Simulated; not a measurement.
Program: an electronic-structure code. Geometries: PBE0-D4/def2-TZVP. ΔE: electronic, gas phase. CCSD(T)/CBS is the MP2 limit (def2-TZVPP, def2-QZVPP) plus CCSD(T) − MP2 in def2-TZVPP, frozen cores. Functionals use def2-TZVPP. Each species was taken in one conformer, which may not be the lowest.

`C=C=NCS` → `C#CSCN`  (isomerisation)

Q: Is it downhill or uphill in electronic energy at CCSD(T)/CBS, and by how much? (Estimate.)

A: Computed: Uphill: ΔE = +0.24 eV.

Q: What do these levels give: ωB97M-V, B2PLYP, PBE0, MP2/def2-TZVPP, CCSD(T)/def2-TZVPP, CCSD/CBS(def2)? (Estimate.)

A: Computed: ωB97M-V 0.36, B2PLYP 0.35, PBE0 0.43, MP2/def2-TZVPP 0.18, CCSD(T)/def2-TZVPP 0.31, CCSD/CBS(def2) 0.26 eV.

Largest T1 diagnostic among the species: 0.013.

In def2-TZVPP, CCSD(T) changes the Hartree–Fock value by −0.14 eV (the triples alone add −0.02 eV) and MP2 changes it by −0.27 eV.

Wall times of runs on species here (10 atoms): PBE0-D4/def2-TZVPP single point (2 runs), 3 to 3.1 s each; PBE0-D4/def2-TZVP vibrational analysis, 2.4 min. They ran on 4 threads of Arm Neoverse V1 (where recorded). Some hosts were shared, and the program was a development build.
